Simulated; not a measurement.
C₃H₆S, SMILES CCC=S, a rigid torsion scan

Computed with the DFT code, driven from Python.

The cells in order, each with its output:

```python
import dft as az
from ase import Atoms
```

```python
atoms = Atoms(["C", "C", "C", "S", "H", "H", "H", "H", "H", "H"], positions=[
    (-0.5199, 0.9799, 0.0556),
    (-0.2195, -0.4052, 0.4238),
    (0.9246, -0.8787, -0.4089),
    (0.9001, -2.1334, -1.4871),
    (-0.8663, 1.0806, -1.0252),
    (-1.3958, 1.4068, 0.6582),
    (0.3139, 1.6959, 0.1899),
    (-1.05, -1.0339, 0.2898),
    (0.0842, -0.4197, 1.5211),
    (1.9117, -0.3435, -0.2143),
])

# relax first, so that the scan starts from a minimum
first = (
    az.Crystal.molecule_from_ase(atoms).calculation()
    .basis(gaussian="6-31G*")
    .functional("r2scan")
    .relax(force_tolerance=0.02, max_steps=80)
)
atoms.positions = first.run().report["positions_ang"]

start = atoms.get_dihedral(0, 1, 2, 3)
energies = {}
for turn in range(0, 360, 40):
    turned = atoms.copy()
    turned.set_dihedral(0, 1, 2, 3, start + turn, indices=[2, 3, 9])
    model = az.Crystal.molecule_from_ase(turned).calculation().basis(gaussian="6-31G*").functional("r2scan")
    energies[round((start + turn) % 360)] = model.run().report["free_energy_ev"]
floor = min(energies.values())
print("dihedral C0-C1-C2-S3 (deg)   E - E(min) (eV)")
for angle, e in sorted(energies.items()):
    print(f"{angle:8d} {(e - floor):14.3f}  " + "#" * int(30 * (e - floor) / max(max(energies.values()) - floor, 1e-9)))
```

    dihedral C0-C1-C2-S3 (deg)   E - E(min) (eV)
           2          0.038  ############
          42          0.077  ##########################
          82          0.057  ###################
         122          0.023  #######
         162          0.075  #########################
         202          0.057  ###################
         242          0.000
         282          0.059  ####################
         322          0.087  ##############################

The lowest point is at 242° and the highest at 322°, 0.087 eV (8.4 kJ/mol) above it, with the rest of the molecule held.

The scan is rigid and the energies are electronic, in a modest basis. With rigid groups the curve can differ much from the relaxed path, the start wasn't checked as a minimum of this torsion, and equivalent turns needn't return to the same energy. Timing: 61 s on 1 thread of Arm Neoverse V2, on a shared host, peak memory 0.24 GiB.
